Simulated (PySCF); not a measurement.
The aim was a calculation of C2H7N, triplet, at the geometry of the source list (a higher spin typed on purpose: for a closed-shell molecule this is an excited state) with CAMB3LYP/def2-SVP (PySCF).

PySCF was given this input:
```python
from pyscf import gto, scf, dft

mol = gto.Mole()
mol.atom = '''
    C     1.049300    0.472900   -0.017100
    C    -0.083400   -0.535900   -0.152700
    N    -1.365900    0.145600   -0.054700
    H     2.010300   -0.017200   -0.147700
    H     0.939700    1.249600   -0.768300
    H     1.025800    0.938200    0.966100
    H     0.044500   -1.330700    0.603700
    H    -0.041800   -1.005600   -1.139700
    H    -2.128900   -0.517500   -0.138900
    H    -1.449800    0.600600    0.849200
'''
mol.basis = 'de2f-svp'
mol.charge = 0
mol.spin = 2
mol.verbose = 4
mol.build()

mf = dft.UKS(mol)
mf.xc = 'camb3lyp'
mf.kernel()
```

Output, abridged:

```
Traceback (most recent call last):
  File "site-packages/pyscf/gto/basis/__init__.py", line 695, in load
  File "site-packages/basis_set_exchange/api.py", line 213, in get_basis
  File "site-packages/basis_set_exchange/api.py", line 84, in _get_basis_metadata
KeyError: 'Basis set de2f-svp does not exist'

During handling of the above exception, another exception occurred:

Traceback (most recent call last):
  File "input.py", line 20, in <module>
  File "site-packages/pyscf/gto/mole.py", line 2563, in build
  File "site-packages/pyscf/gto/mole.py", line 458, in format_basis
  File "site-packages/pyscf/gto/mole.py", line 493, in converter
  File "site-packages/pyscf/gto/mole.py", line 486, in load
  File "site-packages/pyscf/gto/basis/__init__.py", line 698, in load
pyscf.lib.exceptions.BasisNotFoundError: de2f-svp
```

Task: Find the mistake and give the fix.

Result: The basis name is misspelt as de2f-svp. The program stops before any SCF cycle: `pyscf.lib.exceptions.BasisNotFoundError: de2f-svp`. Mend: type def2-SVP.
```diff
 '''
-mol.basis = 'de2f-svp'
+mol.basis = 'def2-svp'
 mol.charge = 0
```
The mended run converges to -134.74918 Eh.
